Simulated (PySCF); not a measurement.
Nitrosyl chloride, ClNO.
InChI=1S/ClNO/c1-2-3

Computed, not measured: PBE0-D3(BJ)/def2-SVP geometry optimisation, gas phase (PySCF 2.14.0).

Take the most abundant isotopes and a rigid rotor. 

**Question.** What are A, B and C (GHz)?

**Answer.** Ia = 5.65, Ib = 87.36, Ic = 93.01 u·Å²; 505379 MHz·u·Å²/I gives 89431, 5785 and 5434 MHz, that is A = 89.431, B = 5.7851, C = 5.4336 GHz.

**Question.** What kind of rotor is it?

**Answer.** A near-prolate asymmetric top. Ray's parameter κ = (2B − A − C)/(A − C) = -0.992; −1 is the prolate and +1 the oblate limit.

**Question.** Give the coordinates in the principal-axis frame, origin at the centre of mass.

**Answer.** The sense of each axis is arbitrary; atoms in the order of the calculation.
| atom | mass (u) | a (Å) | b (Å) | c (Å) |
| --- | --- | --- | --- | --- |
| O1 | 15.995 | -1.570 | -0.327 | 0.000 |
| N2 | 14.003 | -0.824 | 0.522 | 0.000 |
| Cl3 | 34.969 | 1.048 | -0.060 | 0.000 |

**Question.** Predict some low-J microwave lines.

**Answer.** The dipole components are |μa| = 1.66 D, |μb| = 0.10 D, |μc| = 0.00 D; the mirror of this Cs structure is the ab plane, so μc vanishes by symmetry and there are no c-type lines. Intensities carry the squares of the components, which stand as 1.00 : 0.00 (a : b). Some lines, for components of 0.1 D or more:

```json
{"type": "a", "branch": "Q", "J(Ka,Kc)": "1(1,0) ← 1(1,1)", "MHz": "351", "lower level (cm⁻¹)": "3.164"}
{"type": "a", "branch": "Q", "J(Ka,Kc)": "2(1,1) ← 2(1,2)", "MHz": "1054", "lower level (cm⁻¹)": "3.901"}
{"type": "a", "branch": "R", "J(Ka,Kc)": "1(0,1) ← 0(0,0)", "MHz": "11219", "lower level (cm⁻¹)": "0.000"}
{"type": "a", "branch": "R", "J(Ka,Kc)": "2(1,2) ← 1(1,1)", "MHz": "22086", "lower level (cm⁻¹)": "3.164"}
{"type": "a", "branch": "R", "J(Ka,Kc)": "2(0,2) ← 1(0,1)", "MHz": "22436", "lower level (cm⁻¹)": "0.374"}
{"type": "a", "branch": "R", "J(Ka,Kc)": "2(1,1) ← 1(1,0)", "MHz": "22789", "lower level (cm⁻¹)": "3.176"}
```

Not checked by PBE0-D3(BJ)/def2-SVP frequencies. Constants of a rigid frame at the computed geometry: no zero-point averaging, no centrifugal distortion. Quadrupole hyperfine structure (14N, 35Cl) is left out.

On one thread, Arm Neoverse V2 (aarch64), shared host, this took 2.2 s and 0.26 GiB of memory at its peak. That covers the optimisation of the geometry.
